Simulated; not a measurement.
Results of r²SCAN-D4 (plane waves, PAW) for 1T (CdI2-type) TiS₂.

Rigid layers of the crystal as relaxed at this level are moved apart or together:

```
run   k mesh  layer repeat (Å)  energy against free layers (meV/Å²)  gap on the mesh (eV)
---  -------  ----------------  -----------------------------------  --------------------
1    12×12×6               5.4                               -12.87                 0.000
2    12×12×6              5.55                               -15.92                 0.000
3    12×12×6               5.7                               -17.24                 0.155
4    12×12×6               5.9                               -17.22                 0.177
5    12×12×6               6.2                               -15.27                 0.212
6    12×12×6               6.7                               -10.94                 0.258
7    12×12×6               7.7                                -5.03                 0.302
8    12×12×4               9.7                                -1.33                 0.316
```

The lowest energy of these points lies at a layer repeat of 5.70 Å.

The program is a first-principles code.
